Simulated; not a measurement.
A made-up structure of C2H4OS, singlet:

C1  (0.130, 0.734, -0.452)
C2  (-0.337, -0.440, 0.340)
O3  (0.496, -0.886, 1.362)
S4  (0.380, -2.041, 0.093)
H5  (-0.046, 1.652, 0.118)
H6  (1.017, -0.862, 2.180)
H7  (1.195, 0.645, -0.666)
H8  (-1.396, -0.470, 0.596)
(Å)

It is relaxed with PBE-D4/def2-SVP and then PBE0-D4/def2-TZVP. Atoms count as bonded within 1.22 times the sum of their covalent radii (H–H: 0.88 Å). The end point is not checked to be a true minimum.

Problem. Does its bonding change? (A judgement: the text doesn't fix the answer.)

Solution. Computed: Yes. Formed: none; broken: C2–O3.

Where it ends: The first stage lowers the energy by 4.96 eV in 17 steps. It ends as C₂H₄OS (C=CSO):
```
8
angstrom
C 0.0231 0.8874 -0.6592
C -0.1136 -0.0367 0.2865
O 0.9316 -1.4530 2.2412
S 1.1047 -1.2310 0.6084
H -0.8036 1.5363 -0.9213
H 0.3805 -2.2321 2.3714
H 0.9480 1.0048 -1.2127
H -1.0324 -0.1438 0.8572
```

For scale, one of the runs: PBE0-D4/def2-TZVP relaxation, 154 basis functions, launched by `dft run in.yaml --threads 2 --pin off --events-out ev --progress --plain --max-ram 4352MiB`. The run took about 27 s on 2 CPU threads of an Arm Neoverse V2 (shared host).
